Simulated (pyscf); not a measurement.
This saddle point was located with ωB97X-D3(BJ)/def2-SVP in PySCF.

```
Ga
H 1 1.5596
H 1 1.5597 2 128.41
N 1 1.9729 2 113.67 3 155.08
H 4 1.0183 1 119.79 2 -9.34
H 4 1.0183 5 109.41 1 143.94
H 4 1.4353 5 118.89 6 141.15
H 7 0.9879 4 147.95 5 111.27
```
Charge 0, spin multiplicity 1.

Surface: singlet, charge 0. Lowest wavenumbers (cm⁻¹): 1367i, 322, 428, 554, 625.

Task: What reaction is this the transition state of?

Result: H₂N–GaH₂ + hydrogen (H₂) <-> ammonia (NH₃) + gallane (GaH₃), a four-centre exchange read from left to right: Ga–N, H–H broken and H–N, Ga–H formed. At ωB97M-D3(BJ)/def2-TZVP it lies +23.1 kcal/mol from the left side and +15.6 kcal/mol from the right (each side as separated species at their lowest minima found). On the product side the descent ends in an adduct with a Ga–N contact, 24.9 kcal/mol under the separated species and 38.7 kcal/mol under the saddle at ωB97X-D3(BJ)/def2-TZVP. What is counted as broken (Ga–N) persists as a longer contact in the product adduct; parting that adduct is a step of its own. At the saddle there is also a short Ga–H contact that neither side keeps. This is the saddle that the search found; another between the same sides may lie lower. Elements up to Kr have no core potential and no relativistic terms here.
